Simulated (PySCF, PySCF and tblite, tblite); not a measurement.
# C4H10O: conformers and averaged spectra

Which conformers does C4H10O (`COC(C)C`) populate, and what do their averaged NMR parameters look like?

Programs: PySCF 2.14.0 with density-fitted response routines of our own, and tblite 0.8.0. All values are computed, except where a source is named. Atoms count from 0 throughout.

## 1. The starting structure

15 atoms, charge 0, multiplicity 1; geometry from: MMFF94s geometry.

Bonds of the start (Å): C0–H5 1.08, C0–H6 1.09, C0–H7 1.10, C0–O1 1.43, C2–C3 1.53, C2–C4 1.53, C2–H8 1.10, C3–H10 1.10, C3–H11 1.09, C3–H9 1.11, C4–H12 1.10, C4–H13 1.10, C4–H14 1.10, O1–C2 1.41.

## 2. GFN2-xTB relaxation, conformer 1

What the job is given:

```
{"job": {"xc": "GFN2-xTB", "basis": "xTB", "kind": "relax"}, "charge": 0, "multiplicity": 1}
C      1.987900    -0.374100     0.446700
O      0.615900    -0.404500     0.852900
C     -0.300200    -0.220700    -0.203400
C     -1.665300    -0.704400     0.278500
C     -0.396800     1.253100    -0.590500
H      2.600900    -0.608900     1.309200
H      2.167700    -1.114200    -0.334100
H      2.259400     0.629800     0.095500
H     -0.007200    -0.825300    -1.070800
H     -1.605300    -1.766300     0.585800
H     -1.989600    -0.158100     1.173200
H     -2.435500    -0.616100    -0.485200
H     -1.188100     1.423300    -1.329700
H      0.552300     1.604200    -1.029800
H     -0.600500     1.890100     0.279800
```

Started as:

```
$ OMP_NUM_THREADS=1 python ens_run.py task.json out
```

The driver reads the study from task.json and runs its stages one after another.

What it wrote:

```text
step      E/eV     max force
  0    -482.17727    1.051
  1    -482.21888    0.240
  2    -482.22438    0.193
  3    -482.22833    0.160
  4    -482.23194    0.128
  5    -482.23336    0.087
  6    -482.23405    0.077
  7    -482.23456    0.062
  8    -482.23499    0.052
  9    -482.23525    0.042
 10    -482.23542    0.042
 11    -482.23559    0.035
 12    -482.23559    0.035
 13    -482.23568    0.025
 14    -482.23582    0.025
 15    -482.23592    0.028
 16    -482.23606    0.028
 17    -482.23617    0.028
 18    -482.23631    0.033
 19    -482.23647    0.035
 20    -482.23661    0.034
 21    -482.23670    0.031
 22    -482.23678    0.027
 23    -482.23686    0.027
 24    -482.23695    0.026
 25    -482.23700    0.019
 26    -482.23702    0.011
 27    -482.23704    0.010
 28    -482.23705    0.010
 29    -482.23708    0.014
 30    -482.23710    0.015
 31    -482.23714    0.020
 32    -482.23718    0.020
 33    -482.23722    0.018
 34    -482.23725    0.019
 35    -482.23729    0.017
 36    -482.23732    0.019
 37    -482.23736    0.021
 38    -482.23741    0.021
 39    -482.23746    0.019
 40    -482.23750    0.017
 41    -482.23754    0.016
 42    -482.23758    0.016
 43    -482.23761    0.016
 44    -482.23765    0.017
 45    -482.23767    0.014
 46    -482.23768    0.009
 47    -482.23769    0.009
 48    -482.23770    0.009
 49    -482.23771    0.009
 50    -482.23772    0.005
 51    -482.23773    0.009
 52    -482.23774    0.012
 53    -482.23775    0.015
 54    -482.23778    0.019
 55    -482.23782    0.018
 56    -482.23786    0.015
 57    -482.23789    0.016
 58    -482.23792    0.015
 59    -482.23794    0.013
 60    -482.23795    0.008
 61    -482.23796    0.008
 62    -482.23796    0.006
 63    -482.23797    0.004
 64    -482.23797    0.004
 65    -482.23797    0.006
 66    -482.23798    0.007
 67    -482.23798    0.006
 68    -482.23799    0.005
 69    -482.23800    0.007
 70    -482.23800    0.008
 71    -482.23801    0.010
 72    -482.23802    0.008
 73    -482.23802    0.007
 74    -482.23803    0.007
 75    -482.23803    0.006
 76    -482.23804    0.008
 77    -482.23805    0.009
 78    -482.23806    0.008
 79    -482.23807    0.009
 80    -482.23808    0.008
 81    -482.23809    0.008
 82    -482.23810    0.007
 83    -482.23811    0.007
 84    -482.23811    0.008
 85    -482.23812    0.006
 86    -482.23812    0.006
 87    -482.23813    0.006
 88    -482.23814    0.008
 89    -482.23814    0.007
 90    -482.23815    0.005
 91    -482.23815    0.004
 92    -482.23815    0.004
```

Gain 0.061 eV; displacement 0.07 Å root mean square.

GFN2-xTB relaxation, conformer 2:

What the job is given:

```
{"job": {"xc": "GFN2-xTB", "basis": "xTB", "kind": "relax"}, "charge": 0, "multiplicity": 1}
C      1.792000    -0.226500     0.512200
O      1.065400    -0.155700    -0.722600
C     -0.335300     0.023900    -0.613000
C     -1.040600    -1.133200     0.067100
C     -0.712300     1.365600     0.021600
H      1.451600    -1.072600     1.117000
H      2.842600    -0.365000     0.274500
H      1.696100     0.713100     1.080200
H     -0.693100     0.045200    -1.653000
H     -2.130900    -1.067000    -0.027500
H     -0.712800    -2.094800    -0.354100
H     -0.815500    -1.173600     1.147700
H     -1.786400     1.571200    -0.086500
H     -0.145600     2.180000    -0.460000
H     -0.479700     1.397500     1.085300
```

What it wrote:

```text
step      E/eV     max force
  0    -482.16563    1.152
  1    -482.19867    0.274
  2    -482.20502    0.245
  3    -482.21074    0.192
  4    -482.21534    0.148
  5    -482.21745    0.104
  6    -482.21843    0.081
  7    -482.21907    0.072
  8    -482.21950    0.043
  9    -482.21978    0.037
 10    -482.21978    0.037
 11    -482.21991    0.030
 12    -482.22025    0.034
 13    -482.22038    0.045
 14    -482.22089    0.061
 15    -482.22126    0.054
 16    -482.22163    0.052
 17    -482.22189    0.041
 18    -482.22212    0.040
 19    -482.22229    0.035
 20    -482.22240    0.025
 21    -482.22247    0.020
 22    -482.22252    0.018
 23    -482.22256    0.014
 24    -482.22259    0.013
 25    -482.22262    0.015
 26    -482.22265    0.015
 27    -482.22269    0.016
 28    -482.22273    0.017
 29    -482.22277    0.016
 30    -482.22281    0.019
 31    -482.22285    0.018
 32    -482.22291    0.022
 33    -482.22296    0.022
 34    -482.22299    0.015
 35    -482.22301    0.013
 36    -482.22304    0.014
 37    -482.22308    0.019
 38    -482.22313    0.020
 39    -482.22316    0.012
 40    -482.22318    0.007
 41    -482.22319    0.006
 42    -482.22319    0.005
 43    -482.22319    0.004
```

The energy fell by 0.058 eV, and the atoms moved 0.04 Å (root mean square).

## 3. DFT optimisation, start 1: PBE0-D3(BJ)/def2-SVP

What the job is given:

```
{"job": {"kind": "geom", "xc": "PBE0", "basis": "def2-SVP", "d3": "d3bj", "grid": 1, "maxiter": 40}, "charge": 0, "multiplicity": 1}
C      1.967868    -0.358567     0.454678
O      0.621212    -0.449592     0.833550
C     -0.315127    -0.223188    -0.207252
C     -1.665061    -0.707384     0.313055
C     -0.387031     1.249576    -0.618976
H      2.548963    -0.707959     1.306521
H      2.180399    -0.994543    -0.414598
H      2.265236     0.669815     0.219425
H     -0.022936    -0.825504    -1.086162
H     -1.592335    -1.747814     0.617226
H     -1.954506    -0.116042     1.177316
H     -2.423770    -0.612064    -0.458523
H     -1.177086     1.387670    -1.351947
H      0.550547     1.580411    -1.059152
H     -0.600787     1.863172     0.252928
```

What it wrote:

```text
step      E/eV     max force
  0     -6346.13946   0.8445
  1     -6346.17584   0.2119
  2     -6346.17479   0.0833
  3     -6346.17777   0.0351
  4     -6346.17810   0.0154
```

Run time: 23 s. Hardware: 1 thread of Arm Neoverse V2, shared host; peak memory 0.46 GiB.

The energy fell by 0.039 eV, and the atoms moved 0.04 Å (root mean square).

## 4. DFT optimisation, start 2: PBE0-D3(BJ)/def2-SVP

What the job is given:

```
{"job": {"kind": "geom", "xc": "PBE0", "basis": "def2-SVP", "d3": "d3bj", "grid": 1, "maxiter": 40}, "charge": 0, "multiplicity": 1}
C      1.790578    -0.224517     0.494645
O      1.065501    -0.158293    -0.708951
C     -0.337796     0.028073    -0.606471
C     -1.046876    -1.134683     0.093765
C     -0.718949     1.365699     0.034197
H      1.478469    -1.068542     1.118553
H      2.829568    -0.368587     0.201903
H      1.711580     0.700446     1.075389
H     -0.645687     0.043264    -1.659431
H     -2.118249    -1.056847    -0.069250
H     -0.698288    -2.081188    -0.312635
H     -0.861445    -1.119864     1.165556
H     -1.775259     1.559051    -0.130923
H     -0.141138     2.170558    -0.414005
H     -0.536423     1.353420     1.106487
```

What it wrote:

```text
step      E/eV     max force
  0     -6346.06262   0.9172
  1     -6346.10153   0.1944
  2     -6346.10226   0.0184
```

It took 14 s on 1 thread of Arm Neoverse V2, shared host; peak memory 0.47 GiB.

The energy fell by 0.040 eV, and the atoms moved 0.03 Å (root mean square).

## 5. Shieldings, conformer 1: wB97X-D/pcSseg-1 in chloroform

What the job is given:

```
{"job": {"xc": "wB97X-D", "basis": "pcSseg-1", "solvent": "chloroform", "kind": "nmr", "pop": true}, "charge": 0, "multiplicity": 1}
C      1.950729    -0.364967     0.449570
O      0.614920    -0.433210     0.834183
C     -0.321844    -0.212073    -0.196457
C     -1.657111    -0.714397     0.314567
C     -0.381321     1.251692    -0.611808
H      2.561654    -0.679130     1.308258
H      2.171497    -1.041753    -0.401469
H      2.269616     0.655619     0.160263
H     -0.027286    -0.818314    -1.080748
H     -1.578543    -1.769752     0.611731
H     -1.966185    -0.133081     1.196874
H     -2.435613    -0.619995    -0.456385
H     -1.139961     1.402905    -1.394130
H      0.580276     1.606706    -1.011174
H     -0.645241     1.877737     0.254816
```

What it wrote:

```text
coarse grid: 11632 points
cycle   1  E = -233.4542367228  dE =  4.917e-01  |g| = 5.727e-01  |ddm| = 3.051e+00
cycle   2  E = -233.4506149781  dE =  3.622e-03  |g| = 6.298e-01  |ddm| = 7.481e-01
cycle   3  E = -233.5155877050  dE = -6.497e-02  |g| = 4.600e-02  |ddm| = 3.972e-01
cycle   4  E = -233.5159667591  dE = -3.791e-04  |g| = 1.834e-02  |ddm| = 3.761e-02
cycle   5  E = -233.5160448748  dE = -7.812e-05  |g| = 2.974e-03  |ddm| = 1.567e-02
cycle   6  E = -233.5160471674  dE = -2.293e-06  |g| = 3.168e-04  |ddm| = 3.117e-03
final grid: 109760 points
cycle   7  E = -233.5591645262  dE = -1.664e-04  |g| = 4.533e-03  |ddm| = 3.566e-02
cycle   8  E = -233.5591670784  dE = -2.552e-06  |g| = 4.121e-03  |ddm| = 7.308e-03
cycle   9  E = -233.5591699807  dE = -2.902e-06  |g| = 6.738e-04  |ddm| = 2.480e-03
cycle  10  E = -233.5591700695  dE = -8.880e-08  |g| = 2.997e-04  |ddm| = 9.508e-04
cycle  11  E = -233.5591700909  dE = -2.141e-08  |g| = 3.432e-05  |ddm| = 3.398e-04
cycle  12  E = -233.5591700915  dE = -5.218e-10  |g| = 8.715e-06  |ddm| = 9.276e-05
converged SCF energy = -233.5591700915

GIAO shielding tensors (ppm)
atom      isotropic    diamagn.    paramagn.     s11        s22        s33       span
  0 C      127.986     244.080    -116.094     93.370    108.725    181.863     88.493
  1 O      297.277     399.454    -102.178    262.373    287.897    341.560     79.188
  2 C      111.479     244.148    -132.668     86.754     89.660    158.024     71.269
  3 C      159.367     247.342     -87.975    140.302    152.905    184.893     44.591
  4 C      165.229     249.559     -84.330    145.140    164.105    186.443     41.303
  5 H       27.732      28.380      -0.648     23.713     25.275     34.207     10.494
  6 H       28.452      29.542      -1.091     24.654     25.957     34.744     10.091
  7 H       27.876      30.009      -2.133     23.537     26.231     33.859     10.322
  8 H       28.300      32.362      -4.062     26.429     26.972     31.498      5.068
  9 H       30.059      29.632       0.427     26.082     27.848     36.247     10.165
 10 H       30.301      30.045       0.256     27.334     28.531     35.038      7.705
 11 H       30.426      29.345       1.081     26.376     28.256     36.645     10.269
 12 H       30.575      30.300       0.276     26.618     28.337     36.771     10.153
 13 H       29.585      31.063      -1.478     24.833     28.849     35.073     10.239
 14 H       30.744      30.804      -0.060     27.692     28.469     36.071      8.380
```

Wall time 14 s (1 thread of Arm Neoverse V2, shared host); peak memory 0.79 GiB.

This run: HOMO -9.21 eV, LUMO 3.43 eV; dipole 1.58 D.

## 6. Single-point energy, conformer 1: PBE0/def2-TZVP in chloroform

The job, as its differences from that of step 5:

```diff
@@ -1,2 +1,2 @@
-{"job": {"xc": "wB97X-D", "basis": "pcSseg-1", "solvent": "chloroform", "kind": "nmr", "pop": true}, "charge": 0, "multiplicity": 1}
+{"job": {"xc": "PBE0", "basis": "def2-TZVP", "solvent": "chloroform", "kind": "sp"}, "charge": 0, "multiplicity": 1}
 C      1.950729    -0.364967     0.449570
```

What it wrote:

```text
coarse grid: 11632 points
cycle   1  E = -233.4092527550  dE =  3.227e-01  |g| = 5.880e-01  |ddm| = 2.502e+00
cycle   2  E = -233.3510999186  dE =  5.815e-02  |g| = 8.237e-01  |ddm| = 1.279e+00
cycle   3  E = -233.4776933713  dE = -1.266e-01  |g| = 9.159e-02  |ddm| = 8.830e-01
cycle   4  E = -233.4790913796  dE = -1.398e-03  |g| = 3.251e-02  |ddm| = 6.722e-02
cycle   5  E = -233.4793207136  dE = -2.293e-04  |g| = 3.980e-03  |ddm| = 2.232e-02
cycle   6  E = -233.4793236647  dE = -2.951e-06  |g| = 1.180e-03  |ddm| = 3.477e-03
final grid: 109760 points
cycle   7  E = -233.4700016247  dE = -6.809e-05  |g| = 1.076e-02  |ddm| = 6.473e-02
cycle   8  E = -233.4699853431  dE =  1.628e-05  |g| = 1.433e-02  |ddm| = 1.484e-02
cycle   9  E = -233.4700250972  dE = -3.975e-05  |g| = 1.435e-03  |ddm| = 8.143e-03
cycle  10  E = -233.4700254924  dE = -3.952e-07  |g| = 2.270e-04  |ddm| = 1.392e-03
cycle  11  E = -233.4700255033  dE = -1.087e-08  |g| = 6.610e-05  |ddm| = 2.917e-04
cycle  12  E = -233.4700255042  dE = -9.161e-10  |g| = 2.143e-05  |ddm| = 5.768e-05
converged SCF energy = -233.4700255042
```

It took 10 s on 1 thread of Arm Neoverse V2, shared host; peak memory 0.88 GiB.

In short: HOMO -7.31 eV, LUMO 1.39 eV; dipole 1.45 D.

## 7. Shieldings, conformer 2: wB97X-D/pcSseg-1 in chloroform

What the job is given:

```
{"job": {"xc": "wB97X-D", "basis": "pcSseg-1", "solvent": "chloroform", "kind": "nmr", "pop": false}, "charge": 0, "multiplicity": 1}
C      1.777272    -0.222570     0.491047
O      1.056940    -0.156236    -0.701014
C     -0.340704     0.028598    -0.600296
C     -1.038175    -1.141250     0.081886
C     -0.708799     1.368917     0.022811
H      1.471915    -1.068623     1.136082
H      2.832983    -0.370054     0.222424
H      1.708128     0.704571     1.091618
H     -0.665418     0.046101    -1.654128
H     -2.127527    -1.067033    -0.050785
H     -0.702014    -2.093436    -0.353523
H     -0.841657    -1.166082     1.164860
H     -1.782078     1.570752    -0.109393
H     -0.143350     2.181261    -0.456787
H     -0.501930     1.393074     1.104028
```

What it wrote:

```text
coarse grid: 11632 points
cycle   1  E = -233.4520457949  dE =  4.820e-01  |g| = 5.715e-01  |ddm| = 3.051e+00
cycle   2  E = -233.4497201602  dE =  2.326e-03  |g| = 6.227e-01  |ddm| = 7.348e-01
cycle   3  E = -233.5128397661  dE = -6.312e-02  |g| = 4.770e-02  |ddm| = 3.904e-01
cycle   4  E = -233.5132539807  dE = -4.142e-04  |g| = 1.801e-02  |ddm| = 3.860e-02
cycle   5  E = -233.5133307309  dE = -7.675e-05  |g| = 3.236e-03  |ddm| = 1.539e-02
cycle   6  E = -233.5133333952  dE = -2.664e-06  |g| = 3.125e-04  |ddm| = 3.320e-03
final grid: 109760 points
cycle   7  E = -233.5563593595  dE = -1.899e-04  |g| = 3.809e-03  |ddm| = 3.791e-02
cycle   8  E = -233.5563621080  dE = -2.749e-06  |g| = 2.788e-03  |ddm| = 6.644e-03
cycle   9  E = -233.5563634187  dE = -1.311e-06  |g| = 8.165e-04  |ddm| = 2.127e-03
cycle  10  E = -233.5563635470  dE = -1.283e-07  |g| = 2.469e-04  |ddm| = 9.191e-04
cycle  11  E = -233.5563635602  dE = -1.319e-08  |g| = 3.807e-05  |ddm| = 2.537e-04
cycle  12  E = -233.5563635608  dE = -6.053e-10  |g| = 6.905e-06  |ddm| = 9.669e-05
converged SCF energy = -233.5563635608

GIAO shielding tensors (ppm)
atom      isotropic    diamagn.    paramagn.     s11        s22        s33       span
  0 C      137.400     245.125    -107.726    112.188    118.275    181.735     69.546
  1 O      306.571     397.895     -91.324    241.512    306.269    371.933    130.421
  2 C      116.100     242.470    -126.370     85.574    103.361    159.365     73.791
  3 C      164.692     249.588     -84.895    143.695    162.347    188.035     44.341
  4 C      164.662     249.597     -84.935    143.673    162.323    187.989     44.316
  5 H       28.257      30.306      -2.049     23.868     26.928     33.974     10.105
  6 H       28.085      28.572      -0.487     24.006     25.779     34.471     10.465
  7 H       28.254      30.304      -2.050     23.863     26.922     33.976     10.113
  8 H       27.613      30.886      -3.274     24.370     26.389     32.078      7.708
  9 H       30.445      29.861       0.584     26.504     28.384     36.447      9.943
 10 H       30.261      30.097       0.164     26.380     27.545     36.857     10.477
 11 H       29.920      31.206      -1.286     26.588     29.124     34.048      7.459
 12 H       30.442      29.863       0.579     26.497     28.388     36.442      9.945
 13 H       30.256      30.100       0.156     26.377     27.539     36.853     10.476
 14 H       29.912      31.206      -1.294     26.576     29.129     34.032      7.456
```

Run time: 13 s. Hardware: 1 thread of Arm Neoverse V2, shared host; peak memory 0.79 GiB.

This run: HOMO -9.18 eV, LUMO 3.40 eV; dipole 1.65 D.

## 8. Single-point energy, conformer 2: PBE0/def2-TZVP in chloroform

The job, as its differences from that of step 7:

```diff
@@ -1,2 +1,2 @@
-{"job": {"xc": "wB97X-D", "basis": "pcSseg-1", "solvent": "chloroform", "kind": "nmr", "pop": false}, "charge": 0, "multiplicity": 1}
+{"job": {"xc": "PBE0", "basis": "def2-TZVP", "solvent": "chloroform", "kind": "sp"}, "charge": 0, "multiplicity": 1}
 C      1.777272    -0.222570     0.491047
```

What it wrote:

```text
coarse grid: 11632 points
cycle   1  E = -233.4070670304  dE =  3.142e-01  |g| = 5.853e-01  |ddm| = 2.524e+00
cycle   2  E = -233.3553136073  dE =  5.175e-02  |g| = 8.036e-01  |ddm| = 1.407e+00
cycle   3  E = -233.4745337518  dE = -1.192e-01  |g| = 9.177e-02  |ddm| = 1.006e+00
cycle   4  E = -233.4759341477  dE = -1.400e-03  |g| = 3.252e-02  |ddm| = 6.772e-02
cycle   5  E = -233.4761616690  dE = -2.275e-04  |g| = 5.074e-03  |ddm| = 2.257e-02
cycle   6  E = -233.4761667651  dE = -5.096e-06  |g| = 9.676e-04  |ddm| = 5.269e-03
final grid: 109760 points
cycle   7  E = -233.4668940828  dE = -7.005e-05  |g| = 1.169e-02  |ddm| = 6.744e-02
cycle   8  E = -233.4668717676  dE =  2.232e-05  |g| = 1.612e-02  |ddm| = 1.525e-02
cycle   9  E = -233.4669208366  dE = -4.907e-05  |g| = 1.451e-03  |ddm| = 9.115e-03
cycle  10  E = -233.4669212414  dE = -4.047e-07  |g| = 2.566e-04  |ddm| = 1.596e-03
cycle  11  E = -233.4669212559  dE = -1.456e-08  |g| = 5.526e-05  |ddm| = 3.273e-04
cycle  12  E = -233.4669212565  dE = -6.002e-10  |g| = 2.101e-05  |ddm| = 5.996e-05
converged SCF energy = -233.4669212565
```

Wall time 10 s (1 thread of Arm Neoverse V2, shared host); peak memory 0.87 GiB.

Key values: HOMO -7.28 eV, LUMO 1.33 eV; dipole 1.52 D.

(Continued in part 2 of 2.)
